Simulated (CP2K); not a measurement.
# CH3N (SMILES C[N]) at PM6

What is the energy change on altering one bond length of CH3N at PM6? 

Program for the calculation: CP2K 2026.2.

3 further runs of the same task are left out: 1 that didn't finish, 2 set aside as unsound or not needed.

## 1. Starting point

CH3N has 5 atoms, charge 0, and is taken as a triplet. As SMILES, `C[N]`. The coordinates come from a GFN2-xTB relaxation.

Bond lengths: C1–N2 1.350 Å, C1–H3 1.105 Å, C1–H4 1.105 Å, C1–H5 1.105 Å. Angles: N2–C1–H3 111.3°, N2–C1–H4 111.3°, N2–C1–H5 111.3°, H3–C1–H4 107.5°, H3–C1–H5 107.5°, H4–C1–H5 107.5°.

## 2. A single-point energy at PM6

File mol.inp:

```
&GLOBAL
  PROJECT_NAME mol
  RUN_TYPE ENERGY
  PRINT_LEVEL MEDIUM
&END GLOBAL

&FORCE_EVAL
  METHOD Quickstep
  &DFT
    MULTIPLICITY 3
    UNRESTRICTED_KOHN_SHAM T
    &QS
      METHOD PM6
      EPS_DEFAULT 1.0E-10
      &SE
        &COULOMB
          CUTOFF [angstrom] 50
          RC_RANGE [angstrom] 0
        &END COULOMB
        &EXCHANGE
          CUTOFF [angstrom] 50
          RC_RANGE [angstrom] 0
        &END EXCHANGE
      &END SE
    &END QS
    &POISSON
      PERIODIC NONE
      POISSON_SOLVER ANALYTIC
    &END POISSON
    &SCF
      SCF_GUESS ATOMIC
      EPS_SCF 1.0E-06
      MAX_SCF 150
      &DIAGONALIZATION
        ALGORITHM STANDARD
      &END DIAGONALIZATION
      &MIXING
        METHOD DIRECT_P_MIXING
        ALPHA 0.4
      &END MIXING
    &END SCF
    ! extra output
    &PRINT
      &MOMENTS
        PERIODIC F
        REFERENCE COM
        MAX_MOMENT 1
      &END MOMENTS
      &MO ON
        ENERGIES T
        OCCUPATION_NUMBERS T
        NDIGITS 6
        &EACH
          QS_SCF 0
        &END EACH
        ADD_LAST NUMERIC
      &END MO
      &HIRSHFELD OFF
      &END HIRSHFELD
    &END PRINT
  &END DFT
  ! atoms, cell and kinds
  &SUBSYS
    &CELL
      ABC 18 17.7 17.5
      PERIODIC NONE
    &END CELL
    &COORD
      SCALED T
      C    0.48758556   0.50938023   0.51956257
      N    0.55602944   0.53413051   0.53864257
      H    0.44397056   0.54749718   0.54163686
      H    0.48079889   0.50601469   0.45690543
      H    0.47680500   0.45250282   0.54309457
    &END COORD
  &END SUBSYS
&END FORCE_EVAL
```

Launch:

```console
$ OMP_NUM_THREADS=1 cp2k.psmp mol.inp > mol.out
```

Standard output, shortened:

```text
CP2K| version string:                                       CP2K version 2026.2
[...]
 GLOBAL| Method name                                                        CP2K
[...]
 GLOBAL| Run type                                                         ENERGY
[...]
                             - Atoms:                                          5
[...]
                             - Spherical basis functions:                     11
[...]
 Number of electrons:                                                          7
[...]
     1 P_Mix/Diag. 0.40E+00    0.0     0.42045949        -9.2827901309 -9.28E+00
[...]
    17 DIIS/Diag.  0.13E-06    0.0     0.00000021       -12.5008685690 -4.47E-12
  *** SCF run converged in    17 steps ***
  Core-core repulsion energy [eV]:                            416.77981127197359
  Core Hamiltonian energy [eV]:                              -538.82265778016927
  Two-electron integral energy [eV]:                         -436.24617332431325
  Electronic energy [eV]:                                    -756.94574444232580
  Total energy [eV]:                                         -340.16593317035233
  Atomic reference energy [eV]:                               342.98260221736979
  Heat of formation [kcal/mol]:                                64.95393643166373
[...]
 SE_DIPOLE| Moment [Debye]          2.68684947       0.95543687       0.72812104
 SE_DIPOLE| Derivative [a.u.]       0.00000000       0.00000000       0.00000000
 ENERGY| Total FORCE_EVAL ( QS ) energy [hartree]            -12.500868568960815
[...]
```

It took 0.98 s on 1 thread of Intel Xeon 6975P-C (Granite Rapids), shared host; peak memory 0.19 GiB.

## 3. The distorted shape, same level

File molecule.inp:

```
&GLOBAL
  PROJECT_NAME molecule
  RUN_TYPE ENERGY
  PRINT_LEVEL MEDIUM
&END GLOBAL

&FORCE_EVAL
  METHOD QS
  &DFT
    MULTIPLICITY 3
    UKS T
    &QS
      METHOD PM6
      EPS_DEFAULT 1.0E-10
      &SE
        &COULOMB
          CUTOFF [angstrom] 50
          RC_RANGE [angstrom] 0
        &END COULOMB
        &EXCHANGE
          CUTOFF [angstrom] 50
          RC_RANGE [angstrom] 0
        &END EXCHANGE
      &END SE
    &END QS
    &POISSON
      PERIODIC NONE
      POISSON_SOLVER ANALYTIC
    &END POISSON
    &SCF
      SCF_GUESS ATOMIC
      EPS_SCF 1.0E-06
      MAX_SCF 150
      &DIAGONALIZATION
        ALGORITHM STANDARD
      &END DIAGONALIZATION
      &MIXING
        METHOD DIRECT_P_MIXING
        ALPHA 0.4
      &END MIXING
    &END SCF
    &PRINT
      &MOMENTS
        PERIODIC F
        REFERENCE COM
        MAX_MOMENT 1
      &END MOMENTS
      &MO ON
        ENERGIES T
        OCCUPATION_NUMBERS T
        NDIGITS 6
        &EACH
          QS_SCF 0
        &END EACH
        ADD_LAST NUMERIC
      &END MO
      &HIRSHFELD OFF
      &END HIRSHFELD
    &END PRINT
  &END DFT
  &SUBSYS
    &CELL
      ABC 17.9 17.6 17.5
      PERIODIC NONE
    &END CELL
    &COORD
      SCALED T
      C    0.48532358   0.51134994   0.51956257
      N    0.55414983   0.53624085   0.53864257
      H    0.44585017   0.54585062   0.53942971
      H    0.47849899   0.50796528   0.45690543
      H    0.47448279   0.45414938   0.54309457
    &END COORD
  &END SUBSYS
&END FORCE_EVAL
```

Launch:

```console
$ OMP_NUM_THREADS=1 cp2k.psmp -i molecule.inp > molecule.out 2>&1
```

Standard output, shortened:

```text
CP2K| version string:                                       CP2K version 2026.2
[...]
 GLOBAL| Method name                                                        CP2K
[...]
 GLOBAL| Run type                                                         ENERGY
[...]
                             - Atoms:                                          5
[...]
                             - Spherical basis functions:                     11
[...]
 Number of electrons:                                                          7
[...]
     1 P_Mix/Diag. 0.40E+00    0.0     0.42352293        -9.2194391994 -9.22E+00
[...]
    17 DIIS/Diag.  0.16E-06    0.0     0.00000029       -12.4929105367 -5.28E-12
  *** SCF run converged in    17 steps ***
  Core-core repulsion energy [eV]:                            422.18211186079986
  Core Hamiltonian energy [eV]:                              -539.73303520867751
  Two-electron integral energy [eV]:                         -444.79692150622350
  Electronic energy [eV]:                                    -762.13149596178926
  Total energy [eV]:                                         -339.94938410098939
  Atomic reference energy [eV]:                               342.98260221736979
  Heat of formation [kcal/mol]:                                69.94767699931369
[...]
 SE_DIPOLE| Moment [Debye]          2.57055662       1.05298450       0.78383981
 SE_DIPOLE| Derivative [a.u.]       0.00000000       0.00000000       0.00000000
 ENERGY| Total FORCE_EVAL ( QS ) energy [hartree]            -12.492910536745164
[...]
```

It took 0.92 s on 1 thread of Intel Xeon 6975P-C (Granite Rapids), shared host; peak memory 0.18 GiB.

## 4. What came out

Level: PM6.

| quantity | value |
| --- | --- |
| first shape: total energy | -12.50087 Eh |
| first shape: dipole moment | 2.94 D |
| first shape: HOMO energy (highest over α and β) | -11.29 eV |
| first shape: heat of formation | 65.0 kcal/mol |
| distorted shape: total energy | -12.49291 Eh |
| distorted shape: dipole moment | 2.89 D |
| distorted shape: HOMO energy (highest over α and β) | -11.35 eV |
| distorted shape: heat of formation | 69.9 kcal/mol |
| energy change with the C1–H3 bond shortened from 1.105 to 0.994 Å | 0.217 eV |

With the C1–H3 bond shortened from 1.105 to 0.994 Å the energy rises by 0.22 eV (5.0 kcal/mol). The first shape isn't relaxed at this level, so the change isn't measured from a minimum.
